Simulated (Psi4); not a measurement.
# BF2 (SMILES F[B]F): U-revB3LYP/pcseg-1 (Cholesky decomposition), part 2 of 2

Psi4 1.11. Earlier steps stand in the parts before.

### 3 The distorted shape, same level

Contents of bf2.xyz:

```xyz
3
BF2
F      0.538847    -1.056712     0.156634
B      0.266636     0.232110     0.190447
F     -0.811042     0.710051    -0.362355
```

Contents of run.py:

```python
import psi4

psi4.set_memory(1600000000)
psi4.set_num_threads(1)
psi4.core.set_output_file('output.dat', False)

with open('bf2.xyz') as f:
    atoms = ''.join(f.readlines()[2:])
mol = psi4.geometry('0 2\n' + atoms + '')

psi4.set_options({
    'reference': 'uks',
    'scf_type': 'cd',
})

e_tot, wfn = psi4.energy('revb3lyp/pcseg-1', return_wfn=True)
psi4.oeprop(wfn, 'MBIS_CHARGES', 'MULLIKEN_CHARGES', title='REVB3LYP')
print('E =', round(e_tot, 9))
```

The run is started by

```bash
$ python run.py
```

output.dat:

```text
=> Loading Basis Set <=

    Name: PCSEG-1
    Role: ORBITAL
    Keyword: BASIS

         ---------------------------------------------------------
                                   SCF
                              UKS Reference
                        1 Threads,   1525 MiB Core
         ---------------------------------------------------------

  ==> Geometry <==

    Molecular point group: cs
    Full point group: Cs

    Geometry (in Angstrom), charge = 0, multiplicity = 2:

       Center              X                  Y                   Z               Mass
    ------------   -----------------  -----------------  -----------------  -----------------
         F            0.602830370326    -0.982478086478     0.000000000000    18.998403162730
         B            0.384176125976     0.316942790913     0.000000000000    11.009305360000
         F           -0.825454990230     0.798814231315     0.000000000000    18.998403162730

  Running in cs symmetry.

  Rotational constants: A =      4.78735  B =      0.34042  C =      0.31782 [cm^-1]
  Rotational constants: A = 143521.26530  B =  10205.53532  C =   9528.01552 [MHz]
  Nuclear repulsion =   55.133578265164701

  Charge       = 0
  Multiplicity = 2
  Electrons    = 23
  Nalpha       = 12
  Nbeta        = 11

  ==> Algorithm <==

  SCF Algorithm Type is CD.
  DIIS enabled.
  MOM disabled.
  Fractional occupation disabled.
  Guess Type is SAD.
  Energy threshold   = 1.00e-06
  Density threshold  = 1.00e-06
  Integral threshold = 1.00e-12

  ==> Primary Basis <==

  Basis Set: PCSEG-1
    Blend: PCSEG-1
    Number of shells: 18
    Number of basis functions: 42
    Number of Cartesian functions: 45
    Spherical Harmonics?: true
    Max angular momentum: 2

  ==> DFT Potential <==

   => LibXC <=

    Version 7.1.2

   => Composite Functional: REVB3LYP <=

    revB3LYP Hyb-GGA Exchange-Correlation Functional

    Deriv               =              1
    GGA                 =           TRUE
    Meta                =          FALSE

    Exchange Hybrid     =           TRUE
    MP2 Hybrid          =          FALSE

   => Exchange Functionals <=

    0.1300   Slater exchange
    0.6700         Becke 88

   => Exact (HF) Exchange <=

    0.2000               HF

   => Correlation Functionals <=

    0.1600   Vosko, Wilk & Nusair (VWN5_RPA)
    0.8400   Lee, Yang & Parr

   => LibXC Density Thresholds  <==

    XC_HYB_GGA_XC_REVB3LYP:  1.00E-15

   => Molecular Quadrature <=

    Radial Scheme          =       TREUTLER
    Pruning Scheme         =           NONE
    Nuclear Scheme         =       TREUTLER

    Blocking Scheme        =         OCTREE
    BS radius alpha        =              1
    Pruning alpha          =              1
    Radial Points          =             75
    Spherical Points       =            302
    Total Points           =          65899
    Total Blocks           =            548
    Max Points             =            256
    Max Functions          =             42
    Weights Tolerance      =       1.00E-15

  ==> Integral Setup <==

  ==> CDJK: Cholesky-decomposed J/K Matrices <==

    J tasked:                     Yes
    K tasked:                     Yes
    wK tasked:                     No
    Integrals threads:              1
    Memory [MiB]:                1070
    Algorithm:                   Core
    Integral Cache:              NONE
    Schwarz Cutoff:             1E-12
    Cholesky tolerance:      1.00E-04
    No. Cholesky vectors:         216

  Cached 100.0% of DFT collocation blocks in 0.072 [GiB].

  Minimum eigenvalue in the overlap matrix is 3.8899926123E-02.
  Reciprocal condition number of the overlap matrix is 1.1971369554E-02.
    Using symmetric orthogonalization.

  ==> Pre-Iterations <==

  SCF Guess: Superposition of Atomic Densities via on-the-fly atomic UHF (no occupation information).

   -------------------------
    Irrep   Nso     Nmo
   -------------------------
     A'        30      30
     A"        12      12
   -------------------------
    Total      42      42
   -------------------------

  ==> Iterations <==

                        Total Energy        Delta E     RMS |[F,P]|

   @UKS iter SAD:  -223.92409561687134   -2.23924e+02   0.00000e+00
   @UKS iter   1:  -224.30864389401154   -3.84548e-01   1.43922e-02 ADIIS/DIIS
   @UKS iter   2:  -224.22050546330323    8.81384e-02   2.19397e-02 ADIIS/DIIS
   @UKS iter   3:  -224.37467796985672   -1.54173e-01   1.03415e-03 ADIIS/DIIS
   @UKS iter   4:  -224.37520126518675   -5.23295e-04   1.32063e-04 ADIIS/DIIS
   @UKS iter   5:  -224.37520602979311   -4.76461e-06   1.21700e-04 ADIIS/DIIS
   @UKS iter   6:  -224.37521099712788   -4.96733e-06   1.48955e-05 DIIS
   @UKS iter   7:  -224.37521112917125   -1.32043e-07   2.98521e-06 DIIS
   @UKS iter   8:  -224.37521113765825   -8.48701e-09   5.11319e-07 DIIS
  Energy and wave function converged.

  ==> Post-Iterations <==

   Electrons on quadrature grid:
      Nalpha   =   12.0000028300 ; deviation = 2.830e-06
      Nbeta    =   11.0000035243 ; deviation = 3.524e-06
      Ntotal   =   23.0000063543 ; deviation = 6.354e-06

   @Spin Contamination Metric:   1.229795910E-03
   @S^2 Expected:                7.500000000E-01
   @S^2 Observed:                7.512297959E-01
   @S   Expected:                5.000000000E-01
   @S   Observed:                5.000000000E-01

    Orbital Energies [Eh]
    ---------------------

    Alpha Occupied:

       1Ap   -24.708630     2Ap   -24.703921     3Ap    -6.888562
       4Ap    -1.274760     5Ap    -1.248220     6Ap    -0.609117
       7Ap    -0.568073     8Ap    -0.520560     1App   -0.519512
       2App   -0.465913     9Ap    -0.454346    10Ap    -0.252316

    Alpha Virtual:

       3App   -0.029950    11Ap     0.115872    12Ap     0.122694
       4App    0.231917    13Ap     0.246004    14Ap     0.457475
      15Ap     0.474641    16Ap     0.942341    17Ap     0.988523
       5App    0.990849    18Ap     1.053981     6App    1.084656
      19Ap     1.166559     7App    1.427205     8App    1.428550
      20Ap     1.429542    21Ap     1.755606    22Ap     1.779312
      23Ap     1.891448    24Ap     1.925678     9App    2.390264
      25Ap     2.402160    10App    2.407722    26Ap     2.448255
      27Ap     2.644124    11App    2.723071    12App    2.905126
      28Ap     3.049977    29Ap     3.407336    30Ap     3.504762

    Beta Occupied:

       1Ap   -24.705809     2Ap   -24.701032     3Ap    -6.875257
       4Ap    -1.268423     5Ap    -1.241648     6Ap    -0.602198
       7Ap    -0.558141     1App   -0.515368     8Ap    -0.501744
       2App   -0.465056     9Ap    -0.448090

    Beta Virtual:

      10Ap    -0.096656     3App    0.000621    11Ap     0.122538
      12Ap     0.133681     4App    0.245516    13Ap     0.301886
      14Ap     0.467731    15Ap     0.504069    16Ap     0.945657
       5App    0.992430    17Ap     0.994316    18Ap     1.066007
       6App    1.092875    19Ap     1.170165     7App    1.443680
       8App    1.482540    20Ap     1.484672    21Ap     1.778758
      22Ap     1.790104    23Ap     1.909906    24Ap     1.929324
       9App    2.391829    25Ap     2.403621    10App    2.411807
      26Ap     2.453647    27Ap     2.663954    11App    2.728513
      12App    2.916816    28Ap     3.063309    29Ap     3.414077
      30Ap     3.514457

    Final Occupation by Irrep:
             Ap   App
    DOCC [     9,    2 ]
    SOCC [     1,    0 ]
    NA   [    10,    2 ]
    NB   [     9,    2 ]

  @UKS Final Energy:  -224.37521113765825

   => Energetics <=

    Nuclear Repulsion Energy =             55.1335782651647008
    One-Electron Energy =                -420.6012472527184514
    Two-Electron Energy =                 161.1340418471636724
    DFT Exchange-Correlation Energy =     -20.0415839972681766
    Empirical Dispersion Energy =           0.0000000000000000
    VV10 Nonlocal Energy =                  0.0000000000000000
    Total Energy =                       -224.3752111376582548

  UHF NO Occupations:
  HONO-2 :    2App 1.9997138
  HONO-1 :    9 Ap 1.9997135
  HONO-0 :   10 Ap 1.0000000
  LUNO+0 :   11 Ap 0.0002865
  LUNO+1 :    3App 0.0002862
  LUNO+2 :   12 Ap 0.0000255
  LUNO+3 :   13 Ap 0.0000110

Computation Completed

Properties will be evaluated at   0.000000,   0.000000,   0.000000 [a0]

Properties computed using the SCF density matrix

 Multipole Moments:

 ------------------------------------------------------------------------------------
     Multipole            Electronic (a.u.)      Nuclear  (a.u.)        Total (a.u.)
 ------------------------------------------------------------------------------------

 L = 1.  Multiply by 2.5417464519 to convert [e a0] to [Debye]
 Dipole X            :          0.2385517           -0.1563577            0.0821940
 Dipole Y            :          0.2332258           -0.1289941            0.1042317
 Dipole Z            :          0.0000000            0.0000000            0.0000000
 Magnitude           :                                                    0.1327407

 ------------------------------------------------------------------------------------

	total time  =          3 seconds =       0.05 minutes

Properties will be evaluated at   0.000000,   0.000000,   0.000000 [a0]

Properties computed using the REVB3LYP density matrix

  Mulliken Charges: (a.u.)
   Center  Symbol    Alpha    Beta     Spin     Total
       1     F     4.61533  4.58809  0.02725 -0.20342
       2     B     2.77937  1.83192  0.94745  0.38871
       3     F     4.60530  4.57999  0.02530 -0.18529

   Total alpha = 12.00000, Total beta = 11.00000, Total charge = -0.00000

  ==> Computing MBIS Charges <==

  Electron Count from Grid (Expected Number): 23.00001 (23.00000)
  Difference:  0.00001

  MBIS Charges: (a.u.)
   Center  Symbol  Z      Pop.       Charge
      1       F    9    9.261952   -0.261952
      2       B    5    4.485230    0.514770
      3       F    9    9.252825   -0.252825

  MBIS Dipoles: [e a0]
   Center  Symbol  Z        X           Y           Z
      1       F    9   -0.017754   -0.077654    0.000000
      2       B    5   -0.288191   -0.230892   -0.000000
      3       F    9   -0.081533   -0.000220    0.000000

  MBIS Quadrupoles: [e a0^2]
   Center  Symbol  Z      XX        XY        XZ        YY        YZ        ZZ
      1       F    9   -3.6064   -0.0320    0.0000   -3.5921    0.0000   -3.5598
      2       B    5   -4.1897   -0.1663   -0.0000   -4.1118    0.0000   -3.4387
      3       F    9   -3.5917   -0.0299    0.0000   -3.5741    0.0000   -3.5397

  MBIS Octupoles: [e a0^3]
   Center  Symbol  Z      XXX       XXY       XXZ       XYY       XYZ       XZZ       YYY       YYZ       YZZ       ZZZ
      1       F    9   -0.1219   -0.0291   -0.0000   -0.0416   -0.0000   -0.0528   -0.2248    0.0000    0.0104   -0.0000
      2       B    5   -1.3387   -0.7171   -0.0000   -0.6581   -0.0000   -0.5574   -0.8703   -0.0000   -0.4452   -0.0000
      3       F    9   -0.2378   -0.0072    0.0000   -0.0429   -0.0000   -0.0017   -0.0973    0.0000   -0.0531    0.0000

  MBIS Radial Moments:
   Center  Symbol  Z      [a0^2]      [a0^3]      [a0^4]
      1       F    9   10.758281   18.057553   36.229948
      2       B    5   11.740255   32.779698   108.099080
      3       F    9   10.705465   17.929964   35.902521

  MBIS Valence Widths: [a0]
   Center  Symbol  Z     Width
      1       F    9    0.343398
      2       B    5    0.599700
      3       F    9    0.342755

  MBIS Valence Charges: (a.u.)
   Center  Symbol  Z     Charge
      1       F    9   -7.658163
      2       B    5   -2.755348
      3       F    9   -7.650895
```

Standard output:

```text
E = -224.375211138
```

Wall time 5.4 s (1 thread of Intel Xeon Platinum 8259CL at 2.50GHz (Skylake/Cascade Lake), shared host); peak memory 0.27 GiB.

Atomic charges (e):

```
atom    MBIS  Mulliken
  F1  -0.262    -0.203
  B2  +0.515    +0.389
  F3  -0.253    -0.185
```

### 4 Summary of results

The summary covers parts 1 to 2.

At U-revB3LYP/pcseg-1 (Cholesky decomposition):

| quantity | value |
| --- | --- |
| first shape: total energy | -224.37520 Eh |
| first shape: dipole moment | 0.32 D |
| first shape: HOMO energy (highest over α and β) | -6.85 eV |
| first shape: LUMO energy (lowest over α and β) | -2.61 eV |
| first shape: ⟨S²⟩ | 0.751 |
| distorted shape: total energy | -224.37521 Eh |
| distorted shape: dipole moment | 0.34 D |
| distorted shape: HOMO energy (highest over α and β) | -6.87 eV |
| distorted shape: LUMO energy (lowest over α and β) | -2.63 eV |
| distorted shape: ⟨S²⟩ | 0.751 |
| energy change with the atoms displaced | 0.000 eV |

In words: The first shape isn't relaxed at this level, so the change isn't measured from a minimum.
